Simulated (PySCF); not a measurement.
An unknown gives this computed stick spectrum. Method: PySCF 2.14.0, density-fitted response routines, TDDFT PBE0/def2-SVPD, vertical, gas phase, core orbitals frozen in the response. Geometries: GFN2-xTB, one conformer each.

```tsv
state	E (eV)	f	main configurations (H = HOMO, L = LUMO)
S1	3.90	0.0001	H→L (98%)
S2	5.66	0.107	H-1→L (94%)
S3	6.73	0.0012	H→L+2 (94%)
S4	6.91	0.012	H→L+1 (94%)
S5	7.11	0.0004	H-2→L (98%)
S6	7.35	0.0005	H-1→L+1 (97%)
```

Orbital energies (eV): HOMO-3 -10.60, HOMO-2 -10.36, HOMO-1 -7.85, HOMO -7.27, LUMO -1.41, LUMO+1 0.70, LUMO+2 1.25.

Question: Which candidate is it?
A. `C(C(C)=O)C#C`
B. `Cc1ccco1`
C. `CC1=CCC1=O`

Answer: C. Its S1, at 3.90 eV, is the lowest among the candidates; the nearest of the others has S1 at 4.44 eV. S1 is HOMO→LUMO (98%). Löwdin shares by element: HOMO oxygen 54%, carbon 38% or more; LUMO carbon 66% or more, oxygen 20%. At the same level the other candidates give, for their lowest levels:
- `Cc1ccco1`: 6.06 eV (f 0.002); 6.14 eV (f 0.231); 6.67 eV (f 0.009); 6.85 eV (f 0.008); 7.07 eV (f 0.010); T1 3.95 eV; HOMO -6.32, LUMO 0.39 eV
- `C#CCC(C)=O`: 4.44 eV (f 0.001); 6.17 eV (f 0.002); 6.49 eV (f 0.012); 6.60 eV (f 0.001); 6.85 eV (f 0.009); T1 3.84 eV; HOMO -7.39, LUMO -0.78 eV
Triplets come from the Tamm–Dancoff approximation.

Run times: 3 timed runs behind this (TDDFT PBE0/def2-SVPD; inputs of 12 atoms) took 17 to 39 s of wall time each, on one thread of Arm Neoverse V1 or Intel Xeon at 2.7 GHz (where recorded). Some hosts were shared, so the times are rough.
